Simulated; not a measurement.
LuBrO:
```xyz
6
Lattice="3.7576 0.0000 0.0000 0.0000 3.7576 0.0000 0.0000 0.0000 8.2916" Properties=species:S:1:pos:R:3 pbc="T T T"
Lu     0.0000     1.8788     3.0288
Lu     1.8788     0.0000     5.2627
Br     1.8788     0.0000     1.3875
Br     0.0000     1.8788     6.9040
O      0.0000     0.0000     4.1458
O      1.8788     1.8788     4.1458
```

Tensor components refer to the Cartesian frame of this cell.

### Question
Give the high-frequency dielectric tensor and the Born effective charge tensors of the independent atoms from DFPT, DFT-PBE+D3(BJ) with PAW potentials.

### Answer

ε∞:
```
4.57  0.00  0.00
0.00  4.57  0.00
0.00  0.00  3.86
```
Z* of atom 1 (Lu), rows: field, columns: displacement, in e:
```
4.23  0.00  0.00
0.00  4.23  0.00
0.00  0.00  2.82
```
Z* of atom 3 (Br), rows: field, columns: displacement, in e:
```
-1.46   0.00   0.00
 0.00  -1.46   0.00
 0.00   0.00  -0.87
```
Z* of atom 5 (O), rows: field, columns: displacement, in e:
```
-2.77   0.00   0.00
 0.00  -2.77   0.00
 0.00   0.00  -1.95
```

Static charges for comparison (Bader): Lu1 +2.09, Br3 -0.74, O5 -1.35 e. Born charges measure polarisation by displacement and can exceed these by far.

Space group P4/nmm. A phase with this formula and space group has been measured at room temperature (as given in COD 2214421: Acta Crystallographica Section E 63, i156 (2007)). Symmetry was held in the PBE+D3(BJ) relaxation; of distortions, only those at the zone centre were tested. Scalar-relativistic: spin–orbit coupling is off unless named, which matters more the heavier the elements.

Potentials: the later of the program's two PAW sets.
